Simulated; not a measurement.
# C6H6+ (doublet): energies up the ladder, part 2 of 2

The task, for C6H6+ (doublet): energies up the ladder. Charge +1. Spin multiplicity 2.

Gaussian bases. The steps go on from the part before.

### 6 Single point, r2SCAN-D4/def2-TZVPP

File input.yaml:

```yaml
crystal:
  periodic: [false, false, false]
  atoms:
    - { symbol: C, position_ang: [-3.03716421, -0.14421411, 0.3405641] }
    - { symbol: C, position_ang: [-1.81252388, -0.16970326, -0.0268524] }
    - { symbol: C, position_ang: [-0.51773522, -0.20112064, -0.42754597] }
    - { symbol: C, position_ang: [0.51772992, 0.20113992, 0.42753001] }
    - { symbol: C, position_ang: [1.81252915, 0.16962348, 0.02687524] }
    - { symbol: C, position_ang: [3.03718811, 0.14396315, -0.3404664] }
    - { symbol: H, position_ang: [-3.65380141, 0.73991821, 0.18358235] }
    - { symbol: H, position_ang: [-3.49969679, -1.00699944, 0.81831294] }
    - { symbol: H, position_ang: [-0.28483343, -0.54558547, -1.43138836] }
    - { symbol: H, position_ang: [0.28483047, 0.54559377, 1.43137707] }
    - { symbol: H, position_ang: [3.49993293, 1.00669522, -0.81810179] }
    - { symbol: H, position_ang: [3.65363436, -0.74031081, -0.18351678] }
magnetization:
  spin_polarized: true
  initial_magnetization: 1
total_charge: 1
basis:
  gaussian: { orbitals: def2-TZVPP }
hamiltonian:
  xc: r2scan
  dispersion: d4
```

On the command line:

```bash
$ dft run input.yaml --threads 4 --pin off --max-ram 10240MiB --backend cpu --events-out ev --progress --plain --runs-dir out
```

The program printed:

```text
Warning: RAYON_NUM_THREADS=4 ignored (pool sized by the plan → 4); use --threads N
Engine: dft, x86_64-unknown-linux-gnu
Functional definition: r2SCAN
  parameter k0 = 0.174
  parameter k1 = 0.065
  parameter a1 = 4.9479
  exchange = r2scan_x(k0 = k0, k1 = k1, a1 = a1)
  correlation = r2scan_c
1434 factors; their error is unknown
mean field evaluation 1: about -6292.5041 eV, gradient 5.4e1 eV
mean field evaluation 2: about -6292.0430 eV, gradient 5.3e1 eV
mean field evaluation 4: about -6306.6501 eV, gradient 6.1e0 eV
mean field evaluation 8: about -6306.8523 eV, gradient 2.1e-1 eV
mean field evaluation 16: about -6306.8136 eV, gradient 5.9e-3 eV
mean field -6306.81356092 eV, -231.7711234521 hartree, gradient 7.2e-5 eV, S^2 0.761084; 1 other end points of the search recorded, 0 dependent functions left out
reference -6306.81357652 eV, -231.7711240254 hartree; 21, 20 occupied and 249, 250 virtual orbitals, 1434 factors
Total energy: -6306.86560043 eV, -231.7730358686 hartree
```

Run time: 12 s. Hardware: 4 threads of Intel Xeon at 2.50GHz (Skylake/Cascade Lake), shared host; peak memory 0.45 GiB.

### 7 Single point, B3LYP-D4/def2-TZVPP

input.yaml, as its differences from that of step 6:

```diff
@@ -22,3 +22,3 @@
 hamiltonian:
-  xc: r2scan
+  xc: { name: B3LYP }
   dispersion: d4
```

On the command line:

```bash
$ dft run input.yaml --threads 4 --pin off --max-ram 10240MiB --backend cpu --events-out ev --progress --plain --runs-dir out
```

The program printed:

```text
Warning: RAYON_NUM_THREADS=4 ignored (pool sized by the plan → 4); use --threads N
[... 1 set-up line as earlier in the session ...]
Functional definition: B3LYP
  parameter a0 = 0.2
  parameter ax = 0.72
  parameter ac = 0.81
  exchange = (1 - a0 - ax)*slater_x + ax*b88_x + a0*exact_x
  correlation = (1 - ac)*vwn_rpa_c + ac*lyp_c
1434 factors; their error is unknown
mean field evaluation 1: about -6297.6579 eV, gradient 5.2e1 eV
mean field evaluation 2: about -6298.7526 eV, gradient 4.8e1 eV
mean field evaluation 4: about -6310.8131 eV, gradient 5.2e0 eV
mean field evaluation 8: about -6310.9473 eV, gradient 1.3e-1 eV
mean field evaluation 16: about -6310.9403 eV, gradient 3.4e-3 eV
mean field -6310.94033046 eV, -231.9227794355 hartree, gradient 7.7e-5 eV, S^2 0.759465; 0 other end points of the search recorded, 0 dependent functions left out
reference -6310.94062205 eV, -231.9227901511 hartree; 21, 20 occupied and 249, 250 virtual orbitals, 1434 factors
Total energy: -6311.25864736 eV, -231.9344773658 hartree
```

Wall time 11 s (4 threads of Intel Xeon at 2.50GHz (Skylake/Cascade Lake), shared host); peak memory 0.83 GiB.

### 8 Single point, wB97M-V/def2-TZVPP

input.yaml, as its differences from that of step 7:

```diff
@@ -22,3 +22,2 @@
 hamiltonian:
-  xc: { name: B3LYP }
-  dispersion: d4
+  xc: { name: wB97M-V }
```

On the command line:

```bash
$ dft run input.yaml --threads 4 --pin off --max-ram 10240MiB --backend cpu --events-out ev --progress --plain --runs-dir out
```

The program printed, shortened:

```text
Warning: RAYON_NUM_THREADS=4 ignored (pool sized by the plan → 4); use --threads N
[...]
Functional definition: wB97M-V
[...]
  gx(w, u) = 1 - cx + cx01*u + cx10*w
  gss(w, u) = css00 + css04*u^4 + css10*w + css20*w^2 + css43*w^4*u^3
  gos(w, u) = cos00 + cos10*w + (cos20 + cos21*u)*w^2 + (cos60 + cos61*u)*w^6
[...]
      + integral(e_c_pw_mod_opposite_spin*gos(b97_w_opposite, b97_u_opposite)) + vv10(b, c)
1434 factors; their error is unknown
359 factors; integrals over basis functions are off by at most 1.0e-5 eV
[...]
mean field -6307.66870857 eV, -231.8025495485 hartree, gradient 3.3e-5 eV, S^2 0.771418; 0 other end points of the search recorded, 0 dependent functions left out
reference -6307.66876144 eV, -231.8025514917 hartree; 21, 20 occupied and 249, 250 virtual orbitals, 1434 factors
Total energy: -6307.66876144 eV, -231.8025514917 hartree
```

It took 21 s on 4 threads of Intel Xeon at 2.50GHz (Skylake/Cascade Lake), shared host; peak memory 1.2 GiB.

### 9 Single point, B2PLYP/def2-TZVPP

input.yaml, as its differences from that of step 8:

```diff
@@ -22,2 +22,2 @@
 hamiltonian:
-  xc: { name: wB97M-V }
+  xc: { name: B2PLYP }
```

On the command line:

```bash
$ dft run input.yaml --threads 4 --pin off --max-ram 10240MiB --backend cpu --events-out ev --progress --plain --runs-dir out
```

The program printed, shortened:

```text
Warning: RAYON_NUM_THREADS=4 ignored (pool sized by the plan → 4); use --threads N
[...]
Functional definition: B2PLYP
[...]
1615 factors; integrals over basis functions are off by at most 8.8e-4 eV
[...]
mean field -6296.77554602 eV, -231.4022332083 hartree, gradient 1.6e-6 eV, S^2 0.783650; 0 other end points of the search recorded, 0 dependent functions left out
6 core orbitals not correlated: weight in the atoms' cores, before any rotation towards them, 1.000 or more for the frozen orbitals, at most 0.000 for the correlated occupied ones
reference -6296.77573153 eV, -231.4022400260 hartree; 15, 14 occupied and 249, 250 virtual orbitals, 1615 factors
second order -29.55773131 eV of doubles, -0.00000000 eV of singles
Total energy: -6304.75631899 eV, -231.6955212055 hartree
```

Run time: 16 s. Hardware: 4 threads of Intel Xeon at 2.50GHz (Skylake/Cascade Lake), shared host; peak memory 0.84 GiB.

### 10 Single point, LDA/def2-TZVPP

input.yaml, as its differences from that of step 9:

```diff
@@ -22,2 +22,2 @@
 hamiltonian:
-  xc: { name: B2PLYP }
+  xc: lda
```

On the command line:

```bash
$ dft run input.yaml --threads 4 --pin off --max-ram 10240MiB --backend cpu --events-out ev --progress --plain --runs-dir out
```

The program printed:

```text
Warning: RAYON_NUM_THREADS=4 ignored (pool sized by the plan → 4); use --threads N
[... 1 set-up line as earlier in the session ...]
Functional definition: SPW92
  exchange = slater_x
  correlation = pw_c
1434 factors; their error is unknown
mean field evaluation 1: about -6232.3125 eV, gradient 6.2e1 eV
mean field evaluation 2: about -6222.1487 eV, gradient 7.4e1 eV
mean field evaluation 4: about -6250.7269 eV, gradient 1.2e1 eV
mean field evaluation 8: about -6251.4664 eV, gradient 1.5e-1 eV
mean field evaluation 16: about -6251.4321 eV, gradient 3.8e-3 eV
mean field -6251.43212968 eV, -229.7358933929 hartree, gradient 1.7e-5 eV, S^2 0.752085; 2 other end points of the search recorded, 0 dependent functions left out
reference -6251.43217210 eV, -229.7358949517 hartree; 21, 20 occupied and 249, 250 virtual orbitals, 1434 factors
Total energy: -6251.43217210 eV, -229.7358949517 hartree
```

Run time: 4.4 s. Hardware: 4 threads of Intel Xeon at 2.50GHz (Skylake/Cascade Lake), shared host; peak memory 0.41 GiB.

### 11 Single point, PBE0-D4/def2-SVP

input.yaml, as its differences from that of step 10:

```diff
@@ -20,4 +20,5 @@
 basis:
-  gaussian: { orbitals: def2-TZVPP }
+  gaussian: { orbitals: def2-SVP }
 hamiltonian:
-  xc: lda
+  xc: pbe0
+  dispersion: d4
```

On the command line:

```bash
$ dft run input.yaml --threads 4 --pin off --max-ram 10240MiB --backend cpu --events-out ev --progress --plain --runs-dir out
```

The program printed:

```text
Warning: RAYON_NUM_THREADS=4 ignored (pool sized by the plan → 4); use --threads N
[... 2 set-up lines as earlier in the session ...]
  parameter a = 0.25
[... 2 set-up lines as earlier in the session ...]
  exchange = (1 - a)*pbe_x(kappa = kappa, mu = beta*pi^2/3) + a*exact_x
[... 1 set-up line as earlier in the session ...]
1296 factors; their error is unknown
mean field evaluation 1: about -6287.7672 eV, gradient 3.8e1 eV
mean field evaluation 2: about -6290.6317 eV, gradient 3.1e1 eV
mean field evaluation 4: about -6295.8005 eV, gradient 2.0e0 eV
mean field evaluation 8: about -6295.8193 eV, gradient 9.2e-2 eV
mean field evaluation 16: about -6295.8094 eV, gradient 5.8e-4 eV
mean field -6295.80942752 eV, -231.3667290085 hartree, gradient 7.5e-5 eV, S^2 0.762969; 0 other end points of the search recorded, 0 dependent functions left out
reference -6295.80945205 eV, -231.3667299101 hartree; 21, 20 occupied and 93, 94 virtual orbitals, 1296 factors
Total energy: -6295.97765575 eV, -231.3729112818 hartree
```

Run time: 3 s. Hardware: 4 threads of Intel Xeon at 2.50GHz (Skylake/Cascade Lake), shared host; peak memory 0.31 GiB.

### 12 Single point, PBE-D4/def2-SVP

input.yaml, as its differences from that of step 11:

```diff
@@ -22,3 +22,3 @@
 hamiltonian:
-  xc: pbe0
+  xc: pbe
   dispersion: d4
```

On the command line:

```bash
$ dft run input.yaml --threads 4 --pin off --max-ram 10240MiB --backend cpu --events-out ev --progress --plain --runs-dir out
```

The program printed, shortened:

```text
Warning: RAYON_NUM_THREADS=4 ignored (pool sized by the plan → 4); use --threads N
[... 6 set-up lines as earlier in the session ...]
1296 factors; their error is unknown
mean field evaluation 1: about -6281.9463 eV, gradient 4.8e1 eV
mean field evaluation 2: about -6278.7463 eV, gradient 5.4e1 eV
mean field evaluation 4: about -6295.2398 eV, gradient 5.4e0 eV
mean field evaluation 8: about -6295.3326 eV, gradient 1.9e-1 eV
mean field evaluation 16: about -6295.3328 eV, gradient 1.8e-4 eV
mean field -6295.33277409 eV, -231.3492123180 hartree, gradient 3.7e-5 eV, S^2 0.753809; 2 other end points of the search recorded, 0 dependent functions left out
reference -6295.33280950 eV, -231.3492136191 hartree; 21, 20 occupied and 93, 94 virtual orbitals, 1296 factors
Total energy: -6295.53235980 eV, -231.3565469577 hartree
```

Wall time 3.2 s (4 threads of Intel Xeon at 2.50GHz (Skylake/Cascade Lake), shared host); peak memory 0.18 GiB.

### 13 Geometries side by side

| level | C1–C2 (Å) | C2–C3 (Å) | C3–C4 (Å) | rotational constants (MHz) | highest frequency (cm⁻¹) | CPU time |
| --- | --- | --- | --- | --- | --- | --- |
| PBE0-D4/def2-TZVPP | 1.2788 | 1.3557 | 1.4018 | 32590, 1384.3, 1352.9 | 3188 | 6.3 min |

Constants are for the commonest isotopes at the equilibrium geometry; times are CPU times of the relaxations.

### 14 Total energies

| level | energy (eV) | CPU time |
| --- | --- | --- |
| PBE-D4/def2-TZVPP | -6302.4902 | 29 s |
| r2SCAN-D4/def2-TZVPP | -6306.8656 | 43 s |
| B3LYP-D4/def2-TZVPP | -6311.2586 | 40 s |
| wB97M-V/def2-TZVPP | -6307.6688 | 78 s |
| B2PLYP/def2-TZVPP | -6304.7563 | 58 s |
| LDA/def2-TZVPP | -6251.4322 | 14 s |
| PBE0-D4/def2-SVP | -6295.9777 | 11 s |
| PBE-D4/def2-SVP | -6295.5324 | 11 s |

### 15 Outcome

This closing draws on all 2 parts.

```
                         quantity            value
      C1–C2 at PBE0-D4/def2-TZVPP          1.279 Å
      C2–C3 at PBE0-D4/def2-TZVPP          1.356 Å
      C3–C4 at PBE0-D4/def2-TZVPP          1.402 Å
frequencies at PBE0-D4/def2-TZVPP  93 to 3188 cm⁻¹
        energy at PBE-D4/def2-SVP     -6295.532 eV
```

What this shows: No mode is imaginary, so the geometry is a minimum. These totals serve in differences with atoms or fragments at the same level; alone they don't rank the methods.
